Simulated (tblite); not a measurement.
Compound: C5H6N (doublet state).
Numbering: `[CH:1]#[C:2][CH2:3][CH2:4][CH:5]=[N:6]` (hydrogens: H7 on C1; H8, H9 on C3; H10, H11 on C4; H12 on C5)
Bond orders are those of one Lewis drawing.

Computed with GFN2-xTB (tblite), gas phase: L-BFGS steps from a force-field or distance-geometry start until the largest atomic force falls under 0.01 eV/Å.

Step 27: E = -449.1317 eV
```
atom  x, y, z in Å  |  force x, y, z in eV/Å
C1      0.6077    1.4369   -1.9345   -0.015  -0.017   0.030
C2      0.7620    0.7869   -0.9416   -0.006   0.019  -0.097
C3      0.9588   -0.0441    0.2250    0.013   0.001   0.026
C4     -0.2124   -1.0024    0.4535   -0.059  -0.002   0.027
C5     -1.4197   -0.1929    0.9038    0.023   0.045  -0.047
N6     -1.9851   -0.2626    1.9785   -0.048  -0.033   0.000
H7      0.4833    2.0174   -2.7975   -0.028   0.045  -0.031
H8      1.8814   -0.6129    0.0851    0.022  -0.076   0.031
H9      1.0767    0.5920    1.1051    0.069   0.034   0.056
H10    -0.4663   -1.5307   -0.4671   -0.016   0.023  -0.027
H11     0.0288   -1.7296    1.2286    0.032   0.006   0.031
H12    -1.7141    0.5414    0.1352    0.012  -0.044   0.002
```

Step 28: E = -449.1329 eV
```
atom  x, y, z in Å  |  force x, y, z in eV/Å
C1      0.6016    1.4362   -1.9317   -0.012  -0.025   0.039
C2      0.7629    0.7829   -0.9421   -0.006   0.054  -0.093
C3      0.9606   -0.0448    0.2257    0.022  -0.020   0.031
C4     -0.2101   -1.0016    0.4538   -0.091   0.000   0.041
C5     -1.4166   -0.1879    0.8999   -0.002   0.018  -0.077
N6     -1.9900   -0.2671    1.9695   -0.053  -0.011   0.005
H7      0.4721    2.0177   -2.7929   -0.027   0.049  -0.046
H8      1.8797   -0.6173    0.0872    0.068  -0.083   0.017
H9      1.0808    0.5892    1.1071    0.064   0.049   0.044
H10    -0.4638   -1.5321   -0.4662   -0.012   0.026  -0.010
H11     0.0284   -1.7253    1.2331    0.029  -0.002   0.019
H12    -1.7043    0.5496    0.1306    0.021  -0.054   0.031
```

Step 29: E = -449.1341 eV
```
atom  x, y, z in Å  |  force x, y, z in eV/Å
C1      0.5938    1.4356   -1.9287   -0.011  -0.019   0.028
C2      0.7638    0.7785   -0.9430    0.004   0.066  -0.052
C3      0.9634   -0.0462    0.2272    0.032  -0.033   0.019
C4     -0.2088   -1.0008    0.4548   -0.076   0.007   0.043
C5     -1.4136   -0.1818    0.8947   -0.036  -0.029  -0.068
N6     -1.9966   -0.2724    1.9584   -0.051   0.017  -0.009
H7      0.4580    2.0187   -2.7882   -0.023   0.038  -0.040
H8      1.8793   -0.6238    0.0899    0.083  -0.070   0.005
H9      1.0866    0.5865    1.1100    0.054   0.047   0.006
H10    -0.4609   -1.5337   -0.4651   -0.009   0.032   0.018
H11     0.0282   -1.7204    1.2387    0.014  -0.009   0.002
H12    -1.6920    0.5589    0.1253    0.020  -0.048   0.047
```

Step 30: E = -449.1352 eV
```
atom  x, y, z in Å  |  force x, y, z in eV/Å
C1      0.5862    1.4352   -1.9261   -0.012  -0.002   0.002
C2      0.7645    0.7754   -0.9437    0.021   0.050   0.008
C3      0.9665   -0.0480    0.2287    0.038  -0.028  -0.002
C4     -0.2086   -1.0001    0.4564   -0.021   0.013   0.030
C5     -1.4118   -0.1770    0.8893   -0.059  -0.070  -0.027
N6     -2.0036   -0.2764    1.9478   -0.052   0.039  -0.026
H7      0.4448    2.0201   -2.7845   -0.017   0.017  -0.016
H8      1.8805   -0.6304    0.0922    0.063  -0.042  -0.002
H9      1.0926    0.5848    1.1127    0.045   0.030  -0.037
H10    -0.4582   -1.5348   -0.4637   -0.008   0.033   0.038
H11     0.0282   -1.7166    1.2437   -0.006  -0.013  -0.009
H12    -1.6799    0.5671    0.1211    0.008  -0.027   0.041
```

Q: Estimate the geometry and energy of step 31. (The exact step hangs on the optimiser's Hessian estimate; all steps are aligned on step 30, rigid shifts and turns removed.)

A: E = -449.1361 eV, largest force 0.110 eV/Å
```
atom  x, y, z in Å  |  force x, y, z in eV/Å
C1      0.5788    1.4349   -1.9236   -0.012   0.014  -0.020
C2      0.7649    0.7739   -0.9434    0.037   0.021   0.055
C3      0.9698   -0.0502    0.2301    0.038  -0.011  -0.023
C4     -0.2085   -0.9998    0.4585    0.041   0.016   0.011
C5     -1.4109   -0.1742    0.8839   -0.065  -0.084   0.027
N6     -2.0115   -0.2783    1.9373   -0.054   0.047  -0.040
H7      0.4324    2.0212   -2.7813   -0.012  -0.005   0.013
H8      1.8830   -0.6364    0.0937    0.026  -0.010  -0.006
H9      1.0983    0.5835    1.1145    0.039   0.008  -0.070
H10    -0.4560   -1.5356   -0.4616   -0.007   0.025   0.043
H11     0.0281   -1.7142    1.2479   -0.022  -0.014  -0.012
H12    -1.6671    0.5746    0.1180   -0.010  -0.007   0.023
```

The energy changes by -0.0009 eV. The first-order estimate −F·Δx gives -0.0013 eV and the mean of the old and new forces, exact on a quadratic surface, -0.0009 eV. The step makes an angle of 77° with the force vector and moves no atom by more than 0.015 Å.

The cost below is that of the whole relaxation. Time: 0.26 s. Hardware: one thread of an Arm Neoverse V1, on a shared host.
